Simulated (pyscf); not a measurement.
O=Nb(OH)(OH)–OH + H₂ → O=NbH(OH)–OH + H₂O (four-centre exchange; singlet surface; Nb–O, H–H broken, H–Nb, H–O formed). Optimised with ωB97X-D3(BJ)/def2-SVP in PySCF. Energies in kJ/mol from the separated reactants.

```tsv
level	barrier	reaction energy
PBE/def2-TZVP	124.3	+125.4
r²SCAN/def2-TZVP	129.2	+135.4
B3LYP-D3(BJ)/def2-TZVP	(withheld)	+127.7
PBE0-D3(BJ)/def2-TZVP	127.4	+121.7
M06-2X/def2-TZVP	142.7	+128.4
ωB97M-D3(BJ)/def2-TZVP	(withheld)	(withheld)
```

Complete the blanks.


- B3LYP-D3(BJ)/def2-TZVP, barrier: 139.3
- ωB97M-D3(BJ)/def2-TZVP, barrier: 138.8
- ωB97M-D3(BJ)/def2-TZVP, reaction energy: +119.3

On the product side the descent ends in an adduct with a Nb–O contact, 53.5 kJ/mol under the separated species and 63.5 kJ/mol under the saddle at ωB97X-D3(BJ)/def2-TZVP. At PBE, r²SCAN the saddle lies under the separated products, which points to a path from their complex (located at ωB97X-D3(BJ) alone), and parting the products costs more than the saddle. What is counted as broken (Nb–O) persists as a longer contact in the product adduct; parting that adduct is a step of its own. At the saddle there is also a short H–Nb contact that neither side keeps. This is the saddle that the search found; another between the same sides may lie lower. Elements past Kr carry the def2 core potentials, without spin-orbit coupling.
